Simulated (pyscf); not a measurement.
Thermochemistry of product channels of Cl–Sn:–Cl (SMILES [Cl][Sn][Cl]) [singlet] + OH• (SMILES [OH]) on the doublet surface, in kJ/mol, from ωB97M-D3(BJ)/def2-TZVP energies (ideal gas, 1 atm, RRHO with modes under 100 cm⁻¹ raised to 100, one conformer, R ln 2 for chiral ones without a mode under 150 cm⁻¹). PySCF, gas phase, ωB97X-D3(BJ)/def2-SVP geometries.

| products | ΔE | ΔH(298 K) | ΔG(600 K) | ΔG(1200 K) |
|---|---|---|---|---|
| HCl (SMILES Cl) + [O=Sn–Cl]• (SMILES [O]=[Sn][Cl]) | (withheld) | +50.1 | +44.6 | +39.3 |
| Cl• (SMILES [Cl]) + HO–Sn:–Cl (SMILES [OH][Sn][Cl]) [singlet] | -14.1 | -6.5 | +5.8 | (withheld) |
| •O–SnH(Cl)–Cl (SMILES [O][SnH]([Cl])[Cl]) | +25.5 | +23.7 | +103.1 | +177.8 |
| O=Sn(Cl)–Cl (SMILES [O]=[Sn]([Cl])[Cl]) + H• (SMILES [H]) | +230.7 | +216.5 | +237.2 | +250.9 |
| HO–Sn•(Cl)–Cl (SMILES [OH][Sn]([Cl])[Cl]) | (withheld) | -175.9 | -101.8 | -31.7 |

Q: Complete the blanks.

A: 
- HCl (SMILES Cl) + [O=Sn–Cl]• (SMILES [O]=[Sn][Cl]), ΔE: +53.4
- Cl• (SMILES [Cl]) + HO–Sn:–Cl (SMILES [OH][Sn][Cl]) [singlet], ΔG(1200 K): +16.1
- HO–Sn•(Cl)–Cl (SMILES [OH][Sn]([Cl])[Cl]), ΔE: -185.0

These are energies of the channels, which say nothing of barriers. Left out: orbital degeneracy and the spin-orbit lowering of Cl, OH. Elements past Kr carry the def2 core potentials, without spin-orbit coupling.
